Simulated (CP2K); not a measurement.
# BH5O (SMILES [BH3-][OH2+]) at GFN1-xTB

What is the energy change on altering one bond length of BH5O at GFN1-xTB? 

Program for the calculation: CP2K 2026.2.

3 further runs of the same task are left out: 3 set aside as unsound or not needed.

### Step 1. The system as given

The species is BH5O (7 atoms), meant as a singlet with charge 0. As SMILES, `[BH3-][OH2+]`. Geometry: relaxed at GFN2-xTB.

Bond lengths: B1–O2 1.700 Å, B1–H3 1.182 Å, B1–H4 1.182 Å, B1–H5 1.192 Å, O2–H6 0.962 Å, O2–H7 0.962 Å. Angles: B1–O2–H6 102.0°, B1–O2–H7 102.4°, O2–B1–H3 103.7°, O2–B1–H4 103.7°, O2–B1–H5 104.3°, H6–O2–H7 109.5°, H3–B1–H4 114.9°, H3–B1–H5 114.2°, H4–B1–H5 114.1°.

### Step 2. A single-point energy at GFN1-xTB

The input, mol.inp:

```
&GLOBAL
  PROJECT mol
  RUN_TYPE ENERGY
  PRINT_LEVEL MEDIUM
&END

&FORCE_EVAL
  METHOD QUICKSTEP
  &DFT
    # Quickstep
    &QS
      METHOD XTB
      EPS_DEFAULT 1.0E-10
      &XTB
        GFN_TYPE 1
        CHECK_ATOMIC_CHARGES F
      &END
    &END
    &POISSON
      PERIODIC NONE
      POISSON_SOLVER ANALYTIC
    &END
    &SCF
      SCF_GUESS ATOMIC
      EPS_SCF 1.0E-07
      MAX_SCF 80
      ADDED_MOS 2
      &DIAGONALIZATION
        ALGORITHM STANDARD
      &END
      &MIXING
        METHOD BROYDEN_MIXING
        ALPHA 0.2
        NBUFFER 8
      &END
      &SMEAR ON
        METHOD FERMI_DIRAC
        ELECTRONIC_TEMPERATURE [K] 300
      &END
    &END
    # extra output
    &PRINT
      &MOMENTS
        PERIODIC F
        REFERENCE COM
        MAX_MOMENT 1
      &END
      &MO ON
        ENERGIES T
        OCCUPATION_NUMBERS T
        NDIGITS 6
        &EACH
          QS_SCF 0
        &END
        ADD_LAST NUMERIC
      &END
      &HIRSHFELD OFF
      &END
    &END
  &END
  &SUBSYS
    &CELL
      ABC 18.7 18.9 18.2
      PERIODIC NONE
    &END
    &COORD
      SCALED T
      B    0.48809786   0.47581402   0.49929780
      O    0.52434332   0.53436376   0.55959780
      H    0.51871658   0.42246534   0.51183956
      H    0.42669733   0.47553095   0.51475934
      H    0.50077540   0.50039709   0.44040220
      H    0.50011658   0.57753466   0.54674451
      H    0.57330267   0.53682249   0.54350495
    &END
  &END
&END
```

The run is started by

```sh
OMP_NUM_THREADS=1 cp2k.psmp -i mol.inp -o mol.out
```

What it wrote:

```text
CP2K| version string:                                       CP2K version 2026.2
[...]
 GLOBAL| Method name                                                        CP2K
[...]
 GLOBAL| Run type                                                         ENERGY
[...]
                             - Atoms:                                          7
[...]
                             - Spherical basis functions:                     18
[...]
 Number of electrons:                                                         14
[...]
     1 NoMix/Diag. 0.20E+00    0.0     0.28885723        -8.7059471898 -8.71E+00
[...]
    21 Broy./Diag. 0.20E+00    0.0     0.00000003        -8.7376502084  2.43E-08
  *** SCF run converged in    21 steps ***
[...]
  Fermi energy:                                                -0.23076745939743
[...]
 TB_DIPOLE| Moment [Debye]          1.80585063       3.12604092       0.78783664
 TB_DIPOLE| Derivative [a.u.]       0.00000000       0.00000000       0.00000000
[...]
 ENERGY| Total FORCE_EVAL ( QS ) energy [hartree]             -8.737650208353751
[...]
```

It took 1.1 s on 1 thread of Intel Xeon Platinum 8375C at 2.90GHz (Ice Lake), shared host; peak memory 0.19 GiB.

### Step 3. The distorted shape, same level

The input, mol.inp:

```
&GLOBAL
 PROJECT mol
 RUN_TYPE ENERGY
 PRINT_LEVEL MEDIUM
&END

&FORCE_EVAL
 METHOD QUICKSTEP
 &DFT
  CHARGE 0
  MULTIPLICITY 1
  &QS
   METHOD XTB
   EPS_DEFAULT 1.0E-10
   &XTB
    GFN_TYPE 1
    CHECK_ATOMIC_CHARGES F
   &END
  &END
  &POISSON
   PERIODIC NONE
   POISSON_SOLVER ANALYTIC
  &END
  &SCF
   SCF_GUESS ATOMIC
   EPS_SCF 1.0E-07
   MAX_SCF 80
   ADDED_MOS 2
   &DIAGONALIZATION
    ALGORITHM STANDARD
   &END
   &MIXING
    METHOD BROYDEN_MIXING
    ALPHA 0.2
    NBUFFER 8
   &END
   &SMEAR ON
    METHOD FERMI_DIRAC
    ELECTRONIC_TEMPERATURE [K] 300
   &END
  &END
  &PRINT
   &MOMENTS
    PERIODIC F
    REFERENCE COM
    MAX_MOMENT 1
   &END
   &MO ON
    ENERGIES T
    OCCUPATION_NUMBERS T
    NDIGITS 6
    &EACH
     QS_SCF 0
    &END
    ADD_LAST NUMERIC
   &END
   &HIRSHFELD OFF
   &END
  &END
 &END
 &SUBSYS
  &CELL
   ABC [angstrom] 18.7 19.4 18.2
   PERIODIC NONE
  &END
  &COORD
   SCALED T
   B    0.48809786   0.46382036   0.49929780
   O    0.52434332   0.52086108   0.55959780
   H    0.51871658   0.41184665   0.51183956
   H    0.42669733   0.46354459   0.51475934
   H    0.50077540   0.48776985   0.44040220
   H    0.48558107   0.58815335   0.53903280
   H    0.57330267   0.52325644   0.54350495
  &END
 &END
&END
```

The run is started by

```sh
OMP_NUM_THREADS=1 cp2k.psmp -i mol.inp -o mol.out
```

What it wrote:

```text
CP2K| version string:                                       CP2K version 2026.2
[...]
 GLOBAL| Method name                                                        CP2K
[...]
 GLOBAL| Run type                                                         ENERGY
[...]
                             - Atoms:                                          7
[...]
                             - Spherical basis functions:                     18
[...]
 Number of electrons:                                                         14
[...]
     1 NoMix/Diag. 0.20E+00    0.0     1.35788286        -8.5341299831 -8.53E+00
[...]
    39 Broy./Diag. 0.20E+00    0.0     0.00000006        -8.6369415147  2.86E-08
  *** SCF run converged in    39 steps ***
[...]
  Fermi energy:                                                -0.38088140331786
[...]
 TB_DIPOLE| Moment [Debye]          1.34251664       3.65141830       0.53184572
 TB_DIPOLE| Derivative [a.u.]       0.00000000       0.00000000       0.00000000
[...]
 ENERGY| Total FORCE_EVAL ( QS ) energy [hartree]             -8.636941514690090
[...]
```

Run time: 1.2 s. Hardware: 1 thread of Intel Xeon Platinum 8375C at 2.90GHz (Ice Lake), shared host; peak memory 0.19 GiB.

### Step 4. Outcome

At GFN1-xTB:

| quantity | value |
| --- | --- |
| first shape: total energy | -8.73765 Eh |
| first shape: dipole moment (from atomic charges alone) | 3.70 D |
| first shape: HOMO energy | -11.22 eV |
| first shape: LUMO energy | -5.37 eV |
| first shape: HOMO–LUMO gap | 5.86 eV |
| first shape: dispersion energy | -2.69 kJ/mol |
| distorted shape: total energy | -8.63694 Eh |
| distorted shape: dipole moment (from atomic charges alone) | 3.93 D |
| distorted shape: HOMO energy | -11.08 eV |
| distorted shape: LUMO energy | -9.66 eV |
| distorted shape: HOMO–LUMO gap | 1.42 eV |
| distorted shape: dispersion energy | -2.98 kJ/mol |
| energy change with the O2–H6 bond stretched from 0.962 to 1.539 Å | 2.740 eV |

With the O2–H6 bond stretched from 0.962 to 1.539 Å the energy rises by 2.74 eV (63 kcal/mol). The first shape isn't relaxed at this level, so the change isn't measured from a minimum. The dipole (first shape) comes from point charges on the atoms alone, without atomic dipoles, so it is partial. The dipole (distorted shape) comes from point charges on the atoms alone, without atomic dipoles, so it is partial.
